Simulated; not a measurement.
# Nudged elastic band run: CH5BSi

input.yaml

```yaml
crystal:
  periodic: [false, false, false]
  atoms:
    - { symbol: C, position_ang: [-0.738625, 1.115929, -0.56767] }
    - { symbol: B, position_ang: [0.069398, -0.078855, -0.084005] }
    - { symbol: Si, position_ang: [0.793102, -1.403763, 1.019629] }
    - { symbol: H, position_ang: [-1.801542, 1.001182, -0.323996] }
    - { symbol: H, position_ang: [-0.647568, 1.319612, -1.637463] }
    - { symbol: H, position_ang: [-0.404846, 2.011895, -0.0259] }
    - { symbol: H, position_ang: [2.264631, -1.213977, 1.137936] }
    - { symbol: H, position_ang: [0.46545, -2.752023, 0.481478] }
basis:
  gaussian: { orbitals: def2-mTZVP }
hamiltonian:
  xc: b3lyp
  dispersion: d4
neb:
  order_check: false
  images: 5
  f_tol: 0.05
  max_iterations: 52
  final_atoms:
    - { symbol: C, position_ang: [-0.22212843, 0.60941209, -0.75746268] }
    - { symbol: B, position_ang: [-0.42189551, 0.83397031, 0.69168468] }
    - { symbol: Si, position_ang: [0.52630951, -0.81879284, 0.59376842] }
    - { symbol: H, position_ang: [0.73404423, 0.58930672, -1.27564868] }
    - { symbol: H, position_ang: [-1.04403261, 0.69345244, -1.46630555] }
    - { symbol: H, position_ang: [-1.35359648, 1.23430007, 1.29992836] }
    - { symbol: H, position_ang: [1.88221579, -1.00736356, 0.04056581] }
    - { symbol: H, position_ang: [-0.1009165, -2.13428524, 0.87347865] }
  initial_path:
    images:
      - { positions_ang: [[-0.738625, 1.115929, -0.56767], [0.069398, -0.078855, -0.084005], [0.793102, -1.403763, 1.019629], [-1.801542, 1.001182, -0.323996], [-0.647568, 1.319612, -1.637463], [-0.404846, 2.011895, -0.0259], [2.264631, -1.213977, 1.137936], [0.46545, -2.752023, 0.481478]] }
      - { positions_ang: [[-0.8279966, 1.14359398, -0.53171394], [0.04291214, -0.03449213, -0.09799921], [0.81420328, -1.36830996, 0.91829914], [-1.88244421, 0.96230722, -0.32487085], [-0.73996613, 1.42079694, -1.57932236], [-0.12935652, 1.81490568, -0.13252366], [2.19699832, -1.19573861, 1.27008444], [0.52564972, -2.74306313, 0.47805543]] }
      - { positions_ang: [[-0.91736821, 1.17125897, -0.49575788], [0.01642627, 0.00987075, -0.11199343], [0.83530456, -1.33285692, 0.81696928], [-1.96334642, 0.92343245, -0.3257457], [-0.83236426, 1.52198188, -1.52118171], [0.14613296, 1.61791635, -0.23914731], [2.12936565, -1.17750022, 1.40223289], [0.58584945, -2.73410327, 0.47463286]] }
      - { positions_ang: [[-1.00673981, 1.19892395, -0.45980181], [-0.01005959, 0.05423362, -0.12598764], [0.85640584, -1.29740388, 0.71563942], [-2.04424863, 0.88455767, -0.32662055], [-0.92476239, 1.62316683, -1.46304107], [0.42162245, 1.42092703, -0.34577097], [2.06173297, -1.15926182, 1.53438133], [0.64604917, -2.7251434, 0.47121029]] }
      - { positions_ang: [[-0.74520269, 1.00242, -0.5590221], [-0.14733823, 0.31414585, 0.1465698], [0.74637373, -1.13786686, 0.67501576], [-1.11815101, 0.78614069, -0.64296326], [-0.96451913, 1.31326203, -1.46412923], [-0.1701172, 1.35871804, 0.20279547], [2.00189391, -1.10862907, 1.03644282], [0.39706061, -2.52819068, 0.60529974]] }
      - { positions_ang: [[-0.48366556, 0.80591605, -0.65824239], [-0.28461687, 0.57405808, 0.41912724], [0.63634162, -0.97832985, 0.63439209], [-0.19205339, 0.6877237, -0.95930597], [-1.00427587, 1.00335724, -1.46521739], [-0.76185684, 1.29650906, 0.75136192], [1.94205485, -1.05799631, 0.53850431], [0.14807206, -2.33123796, 0.73938919]] }
      - { positions_ang: [[-0.22212843, 0.60941209, -0.75746268], [-0.42189551, 0.83397031, 0.69168468], [0.52630951, -0.81879284, 0.59376842], [0.73404423, 0.58930672, -1.27564868], [-1.04403261, 0.69345244, -1.46630555], [-1.35359648, 1.23430007, 1.29992836], [1.88221579, -1.00736356, 0.04056581], [-0.1009165, -2.13428524, 0.87347865]] }
```

Run as:

```bash
$ dft run input.yaml --threads 1 --pin off --max-ram 2048MiB --backend cpu --events-out ev --progress --plain --runs-dir out
```

Output, in part (warnings, iteration lines):

```
NEB end point (image 0): max|allowed force component| = 1.442e-2 eV/Å (the criterion of neb.relax_end_points is 1.000e-2)
NEB end point (image 6): max|allowed force component| = 7.079e-3 eV/Å (the criterion of neb.relax_end_points is 1.000e-2)
NEB iter   1: max|band force component| = 2.058e2 eV/Å  barrier→ = 46.9954 eV  barrier← = 47.3536 eV  Δτ_max = 0.2000 Å  (206 SCF iters)
NEB iter   2: max|band force component| = 9.066e1 eV/Å  barrier→ = 25.9978 eV  barrier← = 26.3560 eV  Δτ_max = 0.2000 Å  (164 SCF iters)
NEB iter   3: max|band force component| = 4.748e1 eV/Å  barrier→ = 15.5556 eV  barrier← = 15.9139 eV  Δτ_max = 0.1987 Å  (159 SCF iters)
NEB iter   4: max|band force component| = 2.136e1 eV/Å  barrier→ = 9.2327 eV  barrier← = 9.5910 eV  Δτ_max = 0.1915 Å  (159 SCF iters)
NEB iter   5: max|band force component| = 1.197e1 eV/Å  barrier→ = 5.6887 eV  barrier← = 6.0470 eV  Δτ_max = 0.1977 Å  (152 SCF iters)
NEB iter   6: max|band force component| = 6.762e0 eV/Å  barrier→ = 4.0663 eV  barrier← = 4.4246 eV  Δτ_max = 0.2000 Å  (161 SCF iters)
NEB iter   7: max|band force component| = 3.518e0 eV/Å  barrier→ = 3.7059 eV  barrier← = 4.0641 eV  Δτ_max = 0.2000 Å  (157 SCF iters)
NEB iter   8: max|band force component| = 3.838e0 eV/Å  barrier→ = 3.9925 eV  barrier← = 4.3507 eV  Δτ_max = 0.1976 Å  (147 SCF iters)
NEB iter   9: max|band force component| = 3.972e0 eV/Å  barrier→ = 4.5082 eV  barrier← = 4.8665 eV  Δτ_max = 0.0987 Å  (147 SCF iters)
NEB iter  10: max|band force component| = 2.363e0 eV/Å  barrier→ = 4.3077 eV  barrier← = 4.6660 eV  Δτ_max = 0.1957 Å  (134 SCF iters)
NEB iter  11: max|band force component| = 2.958e0 eV/Å  barrier→ = 4.5672 eV  barrier← = 4.9254 eV  Δτ_max = 0.0971 Å  (158 SCF iters)
NEB iter  12: max|band force component| = 2.260e0 eV/Å  barrier→ = 4.2655 eV  barrier← = 4.6237 eV  Δτ_max = 0.0957 Å  (154 SCF iters)
NEB iter  13: max|band force component| = 4.787e0 eV/Å  barrier→ = 3.7059 eV  barrier← = 4.0642 eV  Δτ_max = 0.0478 Å  (168 SCF iters)
NEB iter  14: max|band force component| = 3.404e0 eV/Å  barrier→ = 3.4557 eV  barrier← = 3.8140 eV  Δτ_max = 0.0476 Å  (140 SCF iters)
NEB iter  15: max|band force component| = 2.836e0 eV/Å  barrier→ = 3.1854 eV  barrier← = 3.5437 eV  Δτ_max = 0.0944 Å  (144 SCF iters)
NEB iter  16: max|band force component| = 2.875e0 eV/Å  barrier→ = 2.5913 eV  barrier← = 2.9496 eV  Δτ_max = 0.1923 Å  (134 SCF iters)
NEB iter  17: max|band force component| = 4.609e0 eV/Å  barrier→ = 2.7936 eV  barrier← = 3.1518 eV  Δτ_max = 0.0935 Å  (142 SCF iters)
NEB iter  18: max|band force component| = 1.468e0 eV/Å  barrier→ = 2.9151 eV  barrier← = 3.2734 eV  Δτ_max = 0.1903 Å  (136 SCF iters)
NEB iter  19: max|band force component| = 1.055e0 eV/Å  barrier→ = 3.3020 eV  barrier← = 3.6602 eV  Δτ_max = 0.1879 Å  (145 SCF iters)
NEB iter  20: max|band force component| = 9.446e-1 eV/Å  barrier→ = 3.4740 eV  barrier← = 3.8323 eV  Δτ_max = 0.0961 Å  (147 SCF iters)
NEB iter  21: max|band force component| = 8.707e-1 eV/Å  barrier→ = 3.4334 eV  barrier← = 3.7917 eV  Δτ_max = 0.0948 Å  (144 SCF iters)
NEB iter  22: max|band force component| = 8.822e-1 eV/Å  barrier→ = 3.4623 eV  barrier← = 3.8205 eV  Δτ_max = 0.0475 Å  (142 SCF iters)
NEB iter  23: max|band force component| = 9.140e-1 eV/Å  barrier→ = 3.4133 eV  barrier← = 3.7716 eV  Δτ_max = 0.0495 Å  (131 SCF iters)
NEB iter  24: max|band force component| = 9.270e-1 eV/Å  barrier→ = 3.3077 eV  barrier← = 3.6660 eV  Δτ_max = 0.0946 Å  (126 SCF iters)
NEB iter  25: max|band force component| = 9.049e-1 eV/Å  barrier→ = 3.0987 eV  barrier← = 3.4569 eV  Δτ_max = 0.0953 Å  (133 SCF iters)
NEB iter  26: max|band force component| = 1.138e0 eV/Å  barrier→ = 2.9256 eV  barrier← = 3.2838 eV  Δτ_max = 0.1886 Å  (134 SCF iters)
NEB iter  27: max|band force component| = 1.413e0 eV/Å  barrier→ = 2.1200 eV  barrier← = 2.4782 eV  Δτ_max = 0.1963 Å  (143 SCF iters)
NEB iter  28: max|band force component| = 1.225e0 eV/Å  barrier→ = 1.5285 eV  barrier← = 1.8868 eV  Δτ_max = 0.1882 Å  (142 SCF iters)
NEB iter  29: max|band force component| = 4.437e0 eV/Å  barrier→ = 1.4893 eV  barrier← = 1.8476 eV  Δτ_max = 0.0964 Å  (142 SCF iters)
NEB iter  30: max|band force component| = 6.229e-1 eV/Å  barrier→ = 1.3806 eV  barrier← = 1.7388 eV  Δτ_max = 0.1949 Å  (143 SCF iters)
NEB iter  31: max|band force component| = 6.429e-1 eV/Å  barrier→ = 1.3220 eV  barrier← = 1.6803 eV  Δτ_max = 0.0949 Å  (145 SCF iters)
NEB iter  32: max|band force component| = 6.087e-1 eV/Å  barrier→ = 1.1661 eV  barrier← = 1.5243 eV  Δτ_max = 0.0949 Å  (137 SCF iters)
NEB iter  33: max|band force component| = 1.997e0 eV/Å  barrier→ = 0.9905 eV  barrier← = 1.3488 eV  Δτ_max = 0.0476 Å  (139 SCF iters)
NEB iter  34: max|band force component| = 8.393e-1 eV/Å  barrier→ = 0.9075 eV  barrier← = 1.2658 eV  CI = image 2  Δτ_max = 0.0950 Å  (131 SCF iters)
NEB iter  35: max|band force component| = 1.001e0 eV/Å  barrier→ = 0.8704 eV  barrier← = 1.2286 eV  CI = image 2  Δτ_max = 0.1890 Å  (136 SCF iters)
NEB iter  36: max|band force component| = 1.450e0 eV/Å  barrier→ = 0.9091 eV  barrier← = 1.2673 eV  CI = image 2  Δτ_max = 0.1893 Å  (142 SCF iters)
NEB iter  37: max|band force component| = 1.662e0 eV/Å  barrier→ = 0.9719 eV  barrier← = 1.3302 eV  CI = image 2  Δτ_max = 0.1910 Å  (144 SCF iters)
NEB iter  38: max|band force component| = 2.158e0 eV/Å  barrier→ = 0.9094 eV  barrier← = 1.2677 eV  CI = image 2  Δτ_max = 0.2000 Å  (140 SCF iters)
NEB iter  39: max|band force component| = 2.071e0 eV/Å  barrier→ = 0.6922 eV  barrier← = 1.0505 eV  CI = image 4  Δτ_max = 0.2000 Å  (144 SCF iters)
NEB iter  40: max|band force component| = 8.556e-1 eV/Å  barrier→ = 0.5168 eV  barrier← = 0.8751 eV  CI = image 1  Δτ_max = 0.1992 Å  (143 SCF iters)
NEB iter  41: max|band force component| = 3.198e0 eV/Å  barrier→ = 0.7691 eV  barrier← = 1.1273 eV  CI = image 1  Δτ_max = 0.1023 Å  (148 SCF iters)
NEB iter  42: max|band force component| = 1.310e0 eV/Å  barrier→ = 0.6700 eV  barrier← = 1.0283 eV  CI = image 1  Δτ_max = 0.1984 Å  (141 SCF iters)
NEB iter  43: max|band force component| = 3.802e0 eV/Å  barrier→ = 0.9244 eV  barrier← = 1.2827 eV  CI = image 5  Δτ_max = 0.1003 Å  (149 SCF iters)
NEB iter  44: max|band force component| = 3.388e0 eV/Å  barrier→ = 0.7964 eV  barrier← = 1.1546 eV  CI = image 5  Δτ_max = 0.2000 Å  (146 SCF iters)
NEB iter  45: max|band force component| = 2.146e0 eV/Å  barrier→ = 0.5006 eV  barrier← = 0.8589 eV  CI = image 5  Δτ_max = 0.2000 Å  (143 SCF iters)
NEB iter  46: max|band force component| = 1.857e0 eV/Å  barrier→ = 0.5328 eV  barrier← = 0.8910 eV  CI = image 5  Δτ_max = 0.2000 Å  (142 SCF iters)
NEB iter  47: max|band force component| = 1.852e0 eV/Å  barrier→ = 0.6806 eV  barrier← = 1.0389 eV  CI = image 5  Δτ_max = 0.1971 Å  (145 SCF iters)
NEB iter  48: max|band force component| = 1.772e0 eV/Å  barrier→ = 0.6083 eV  barrier← = 0.9665 eV  CI = image 5  Δτ_max = 0.2000 Å  (143 SCF iters)
NEB iter  49: max|band force component| = 2.226e0 eV/Å  barrier→ = 0.6611 eV  barrier← = 1.0193 eV  CI = image 5  Δτ_max = 0.2000 Å  (141 SCF iters)
NEB iter  50: max|band force component| = 2.894e0 eV/Å  barrier→ = 0.8436 eV  barrier← = 1.2019 eV  CI = image 5  Δτ_max = 0.1996 Å  (149 SCF iters)
NEB iter  51: max|band force component| = 3.429e0 eV/Å  barrier→ = 0.9924 eV  barrier← = 1.3506 eV  CI = image 5  Δτ_max = 0.1984 Å  (148 SCF iters)
NEB iter  52: max|band force component| = 3.757e0 eV/Å  barrier→ = 1.3148 eV  barrier← = 1.6731 eV  CI = image 5  Δτ_max = 0.2000 Å  (148 SCF iters)
Error: NEB band did not converge after 52 iterations: max|band force component| = 3.76e0 eV/Å (threshold 5.0e-2); raise `neb.max_iterations` in a new run, which can start from the last band evaluated (`neb.initial_path`, with `crystal.atoms` and `neb.final_atoms` set to its first and last images), …
```

The run ended unconverged. The band didn't meet its force threshold, so its energies are provisional: the largest band force was still 3.76 eV/Å, and over the last iterations the top moved between 0.84 and 1.31 eV. Neighbouring images lie up to 3.7 Å apart, so the band is torn or far too coarse. The orbitals stay closed-shell, which can raise the energy where a bond breaks towards radicals; this wasn't checked here.

Final band (atoms are numbered from 1 in the order of the input):

```
image  path coordinate (Å)  energy (kcal/mol)  C1–H6 (Å)  C1–Si3 (Å)  B2–H6 (Å)
    0                 0.00                0.0       1.10        3.35       2.14
    1                 1.05               22.5       1.05        3.37       2.35
    2                 3.37                4.1       1.08        3.35       2.07
    3                 5.95                4.2       1.14        3.37       2.16
    4                 8.53                0.2       1.09        3.34       2.23
    5                11.11               30.3       1.73        3.29       1.28
    6                14.81               -8.3       2.43        2.10       1.18
```

Run time: 21 min on 1 thread of AMD EPYC (Zen 3), with other jobs on the host, peak memory 0.15 GiB.
